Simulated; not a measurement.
in.yaml

```yaml
crystal:
  periodic: [false, false, false]
  atoms:
    - {symbol: P, position_ang: [0.041583, 0.000000, 0.052823]}
    - {symbol: H, position_ang: [0.297969, 0.000000, -3.296378]}
    - {symbol: H, position_ang: [-0.866674, 1.078238, 0.052823]}
    - {symbol: H, position_ang: [-0.866674, -1.078238, 0.052823]}
    - {symbol: H, position_ang: [0.157533, 0.000000, 1.567491]}
basis:
  gaussian: {orbitals: def2-TZVPP}
magnetization: {spin_polarized: false, initial_magnetization: 1}
correlation: {method: fci, electrons: all}
```

```sh
$ dft run in.yaml --threads 1 --pin off --events-out ev --progress --plain --max-ram 2393MiB
```

(1) How does this run end?

Answers

(1) Out of memory. The input was made wrong on purpose (too large for memory), so the run isn't a sound calculation of what was asked.
```
1181 factors; integrals over basis functions are off by at most 2.3e-7 eV
mean field evaluation 1: about -9331.8202 eV, gradient 1.1e1 eV
mean field evaluation 2: about -9331.8223 eV, gradient 1.1e1 eV
mean field evaluation 4: about -9332.8651 eV, gradient 1.8e0 eV
mean field evaluation 8: about -9332.9067 eV, gradient 1.6e-1 eV
mean field -9332.90690312 eV, -342.9780026183 hartree, gradient 1.5e-6 eV, S^2 0.750000; 0 other end points of the search recorded, 0 dependent functions left out
mean field evaluation 16: about -9331.8413 eV, gradient 8.2e0 eV
reference -9332.90690312 eV, -342.9780026183 hartree; 10, 9 occupied and 88, 89 virtual orbitals, 1181 factors
Error: with its determinants' occupation strings, the run needs 510728.82 GiB of memory, and 2.33 GiB are given
refused for memory
```

Run time: the calculation behind this (5 atoms in its input) lasted 6.5 s of wall time on one thread of Intel Xeon Platinum 8259CL. The host was shared, and the program was a development build.
